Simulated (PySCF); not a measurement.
**Peak assignment**

Geometry:
```json
{"atom": "C1", "x (Å)": "2.237", "y (Å)": "-0.676", "z (Å)": "0.448"}
{"atom": "C2", "x (Å)": "1.453", "y (Å)": "0.115", "z (Å)": "1.190"}
{"atom": "O3", "x (Å)": "0.242", "y (Å)": "0.615", "z (Å)": "0.906"}
{"atom": "C4", "x (Å)": "-0.381", "y (Å)": "0.285", "z (Å)": "-0.330"}
{"atom": "C5", "x (Å)": "-1.393", "y (Å)": "1.379", "z (Å)": "-0.601"}
{"atom": "C6", "x (Å)": "-1.011", "y (Å)": "-1.096", "z (Å)": "-0.259"}
{"atom": "H7", "x (Å)": "1.962", "y (Å)": "-1.054", "z (Å)": "-0.538"}
{"atom": "H8", "x (Å)": "3.211", "y (Å)": "-0.964", "z (Å)": "0.845"}
{"atom": "H9", "x (Å)": "1.776", "y (Å)": "0.458", "z (Å)": "2.179"}
{"atom": "H10", "x (Å)": "0.389", "y (Å)": "0.304", "z (Å)": "-1.124"}
{"atom": "H11", "x (Å)": "-2.149", "y (Å)": "1.405", "z (Å)": "0.199"}
{"atom": "H12", "x (Å)": "-0.900", "y (Å)": "2.360", "z (Å)": "-0.640"}
{"atom": "H13", "x (Å)": "-1.904", "y (Å)": "1.204", "z (Å)": "-1.559"}
{"atom": "H14", "x (Å)": "-1.495", "y (Å)": "-1.348", "z (Å)": "-1.214"}
{"atom": "H15", "x (Å)": "-0.263", "y (Å)": "-1.869", "z (Å)": "-0.037"}
{"atom": "H16", "x (Å)": "-1.774", "y (Å)": "-1.118", "z (Å)": "0.534"}
```

- geometry: PBE0-D3(BJ)/def2-SVP
- GIAO CAM-B3LYP/pcSseg-2 shieldings
- couplings computed with B3LYP/pcJ-1 (without the spin–dipole term)
- program: PySCF 2.14
- relativity neglected, one computed conformer, one averaged value for each set of equivalent atoms, isolated molecule

References, each an isolated molecule treated in the same way: TMS for 13C, 1H.

**Question.** Assign these signals to the numbered atoms. 13C{1H} NMR (computed): δ 165.8 (CH), 90.4 (CH2), 71.2 (CH), 22.6 (CH3).

**Answer.** 
165.8 → C2, alkene carbon bearing oxygen: an sp2 carbon further deshielded by the attached heteroatom
90.4 → C1, β carbon of an enol-ether or enamine type C=C: the O or N lone pair pushes π density onto this β carbon and shields it
71.2 → C4, sp3 CH bonded to O: deshielded by the electronegative neighbour
22.6 → C5/C6, methyl carbon: aliphatic region, no heteroatom directly attached

**Question.** Assign these signals to the numbered atoms. 1H NMR (500 MHz, computed): δ 6.70 (ddd, J = 16.2, 8.4, 1.0 Hz, 1H), 4.16 (sept of d, J = 6.8, 1.0 Hz, 1H), 4.09 (dd, J = 8.4, 1.8 Hz, 1H), 4.06 (dd, J = 16.2, 1.8 Hz, 1H), 1.21 (d, J = 6.8 Hz, 6H).

**Answer.** 
6.70 → H9, hydrogen on an alkene carbon bearing oxygen: a vinylic proton, deshielded by the sp2 carbon and the C=C anisotropy
4.16 → H10, hydrogen on an sp3 CH bonded to O: its carbon carries O, an electronegative neighbour
4.09 → H8, hydrogen on a β carbon of an enol-ether or enamine type C=C: lone-pair donation from O or N shields it, upfield of ordinary alkene protons
4.06 → H7, hydrogen on a β carbon of an enol-ether or enamine type C=C
1.21 → H11/H12/H13/H14/H15/H16, hydrogen on a methyl carbon

H10 and H8; H8 and H7 lie closer than the usual error of such a calculation, so a measured spectrum could show them in the other order.

Splittings below 1 Hz are ignored in the labels, and close J values are merged. Unscaled 3J(H,H) at this level run about 10 % above measured values. Shifts are as computed, not scaled to solution data. Of 1211 compounds with measured shifts, 218 miss one by over three times the rms of a fit or turn the order of signals round; such compounds aren't used in these exercises.

Wall-clock times with 16 atoms in the input: B3LYP/pcJ-1 indirect spin-spin coupling, 27 s; CAM-B3LYP/pcSseg-2 NMR shielding, 58 s. They ran on one thread (processor not recorded). The times give a sense of scale, and aren't a controlled comparison.
